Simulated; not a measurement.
Antifluorite Mg2Ge was calculated with r²SCAN50 (PAW).

Output (set-up and result lines):

```
WARN output.stress: scf.exx.energy_threshold = 1e-6 eV is looser than the 3e-8 eV advised for a stress under a hybrid functional (1e-8 eV for each atom of the …
Crystal: 3 atoms, lattice volume = 65.073 Å³
Basis set: ecut = 520 eV, 1807 PW (Γ), exchange–correlation on 108×108×108 points (27 copies of the dense FFT grid, shifted against one another)
Bands: 21, of which v1, the nominal top of the filled ones, is band 17 counted from 1 (16 counted from 0)
Symmetry: 48 space group operations
Space group: Fm-3m (ITA 225), of the structure as read, at distance tolerance 4.0e-5 Å
k-points: 29 of 512
Functional: x = r2scan, c = r2scan; τ floored in thin density (d = 2e-4 eV/Å³), warm-up for x = 0.5 r2scan + 0.5 exact, c = r2scan; τ floored in thin density (d = 2e-4 eV/Å³)
SCF iter   1: F=—  HF=-8156.748500 eV  |F-HF|=—  |Δ(HF+E_count)|=         —  Δρ=6.66e-3  dr2=1.16e-2  dr2_τ=4.12e-3
SCF iter   2: F=—  HF=-8156.770686 eV  |F-HF|=—  |Δ(HF+E_count)|=   2.22e-2  Δρ=1.90e-3  dr2=1.25e-3  dr2_τ=5.53e-5
  ...
Crystal: 3 atoms, lattice volume = 65.073 Å³
Initial density: handed on by an earlier stage of this run
Functional: x = 0.5 r2scan + 0.5 exact, c = r2scan; τ floored in thin density (d = 2e-4 eV/Å³)
Crystal: 3 atoms, lattice volume = 65.073 Å³
Crystal: 3 atoms, lattice volume = 65.073 Å³
SCF iter   3: F=—  HF=-8154.190766 eV  |F-HF|=—  |Δ(HF+E_count)|=  9.31e-10  Δρ=3.08e-7  dr2=1.38e-10  dr2_τ=6.31e-12
SCF iter   4: F=-8154.190766 eV  HF=-8154.190766 eV  |F-HF|=3.46e-11  |Δ(HF+E_count)|=  9.91e-11  Δρ=2.55e-7  dr2=6.10e-11  dr2_τ=4.21e-13
SCF 4 converged in 4 iterations: F = -8154.190766 eV  dr2 = 6.10e-11
Free energy (F): -8154.190766 eV
Internal energy: -8154.190766 eV  (E = F + TS)
E sigma→0 (E₀):  -8154.190766 eV
Fermi energy:    6.804202 eV
--- Forces (eV/Å), atoms counted from 1 ---
  atom   1  Mg    -0.00000000    -0.00000000    -0.00000000
  atom   2  Mg     0.00000000     0.00000000     0.00000000
  atom   3  Ge     0.00000000    -0.00000000    -0.00000000
--- Stress (GPa, compression-positive) ---
       -1.314627       0.000000       0.000000
        0.000000      -1.314627      -0.000000
        0.000000       0.000000      -1.314627
  P = ⅓ Tr σ = -1.3146 GPa (-13.146 kbar)
```

**Question.** Write an input file that produces this run.

**Answer.** Several could match; the one computed here: 
Input:
```yaml
crystal:
  lattice:
    - [0.0, 3.19245, 3.19245]
    - [3.19245, 0.0, 3.19245]
    - [3.19245, 3.19245, 0.0]
  atoms:
    - { symbol: Mg, position: [0.25, 0.25, 0.25] }
    - { symbol: Mg, position: [0.75, 0.75, 0.75] }
    - { symbol: Ge, position: [0.0, 0.0, 0.0] }
basis:
  ecutwfc: 520
  ecutrho_ratio: 4
  xc_grid: 3
kpoints:
  mp_grid: { grid: [8, 8, 8] }
hamiltonian:
  xc: r2scan50
  dispersion: none
  pseudopotentials: { kind: paw }
scf:
  occupations: { method: fermi_dirac, width: 0.01 }
  convergence: { dr2_threshold: 0.0000000003 }
output:
  forces: true
  stress: true
  eigenvalues: true
```

The PAW data were made under PBE.

Note: cell and atoms aren't relaxed at this level (pressure -1.3 GPa).

The program is a quantum-chemistry and plane-wave code.
